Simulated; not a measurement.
System: germanium atom, Ge (charge 0, triplet).

Basis-set convergence of Hartree-Fock and CCSD correlation energies (hartree) with the program. Valence correlation only, unless marked. Open shells are spin-unrestricted. No spin-orbit coupling. The frozen core is the preceding noble-gas configuration, with the filled d and f shells of earlier blocks. No relativistic terms.

```csv
basis,functions,E(HF),"E(corr, CCSD)"
def2-SVPD,38,-2075.05852,-0.05865
def2-TZVPPD,54,-2075.32129,-0.06483
def2-QZVPPD,95,-2075.36300,-0.06716
```

Extrapolating the two largest sets (X = 3 and 4) as X^-3: E(corr) = (64·(-0.06716) - 27·(-0.06483))/37 = -0.0689 Eh, an estimate of the basis-set limit. The largest set recovers 97.5 % of it, the smallest 85.2 %.
